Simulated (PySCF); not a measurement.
# Identify the compound

An unknown has the formula C$_{4}$H$_{11}$N. Its calculated NMR data are:

1H NMR (500 MHz, computed): δ 1.07 (s, 9H), 0.50 (br s, 2H).

13C{1H} NMR (computed): δ 50.9 (C), 34.7 (CH3).

- shielding tensors at B97-2/pcSseg-2 (GIAO)
- PBE0-D3(BJ)/def2-TZVP geometry
- code: PySCF 2.14.0 with density-fitted response routines
- in vacuum, one computed conformer, averaged over atoms made equivalent by symmetry, fast rotation or ring inversion, non-relativistic

Shifts are taken against calculated references (same method and geometry level): TMS for 1H (σref 31.64), 13C (σref 185.38).

**Question.** Propose a structure and justify it.

**Answer.** 
- Rings plus π bonds: 0.
- 2 carbon signals for 4 carbons: some carbons are equivalent by symmetry or fast rotation.
- Carbon types of the structure: 1 × C, 3 × CH3, leaving 2 H on heteroatoms.
- δC 50.9: fully substituted sp3 carbon bonded to N; pulled downfield by the heteroatom.
- δC 34.7: methyl carbon; a saturated carbon with 1 carbon neighbour and no heteroatom attached.
- δH 1.07: hydrogen on a methyl carbon.
- δH 0.50: hydrogen on an amine nitrogen; exchangeable, gas-phase position.

These data were computed for SMILES CC(C)(C)N.

This is the structure that produced the data.

Exchangeable OH/NH protons stand at their gas-phase positions; hydrogen bonding in a real sample shifts them, mostly to higher δ. Shifts are as computed. Against solution values, carbons near 30 ppm lie about +3 ppm off and those near 130 ppm about +7 ppm. Of 1211 compounds with measured shifts, 218 miss one by over three times the rms of a fit or turn the order of signals round; such compounds aren't used in these exercises.

The B97-2/pcSseg-2 NMR shielding run behind this (16 atoms in its input) took 51 s of wall time on one thread of Intel Xeon 6975P-C, with a peak memory of 1.4 GiB. The host was shared with other jobs.
